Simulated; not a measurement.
Wurtzite ZnSe (metastable phase), treated with PBE-D3(BJ) (PAW).

Run with plane-wave cutoff 520 eV, 12×12×6 k mesh (along the axes of the cell as run), Fermi–Dirac smearing 0.01 eV, scalar-relativistic PAW data made under PBE.

Shape and atoms are relaxed at each volume.

Pressure at four volumes; x = ln(V/22.630 Å³). One pressure is withheld.

```json
[
 {"V (Å³/atom)": "21.725", "x": "-0.0408", "P (GPa)": "2.81"},
 {"V (Å³/atom)": "22.630", "x": "0.0000", "P (GPa)": "0.00"},
 {"V (Å³/atom)": "23.083", "x": "0.0198", "P (GPa)": "-1.19"},
 {"V (Å³/atom)": "23.535", "x": "0.0392", "P (GPa)": "?"}
]
```

### Question
Pass a parabola P(x) through the three rows shown, estimate the bulk modulus and its pressure derivative near zero pressure, and predict the withheld pressure.

### Answer
Slopes between the rows: (0.00 − (2.81))/(0.0000 − (-0.0408)) = -68.87 and (-1.19 − (0.00))/(0.0198 − (0.0000)) = -60.10 GPa. Their difference over the span 0.0606 is c = 8.77/0.0606 = 144.7 GPa, so P(x) = 2.81 + (-68.87)(x − (-0.0408)) + 144.7 (x − (-0.0408))(x − (0.0000)). At the middle row B = −dP/dx = −[-68.87 + 144.7 × 0.0408] = 63.0 GPa, and B′ = dB/dP = 2c/B = 4.6. At x = 0.0392 the parabola gives -2.25 GPa; the run gives -2.26 GPa. The Birch–Murnaghan fit to the energies at all volumes has B0 = 62.8 GPa and B′ = 4.5.

Note: the bulk modulus comes from volumes at which shape and atoms were relaxed.

The program is a quantum-chemistry and plane-wave code.
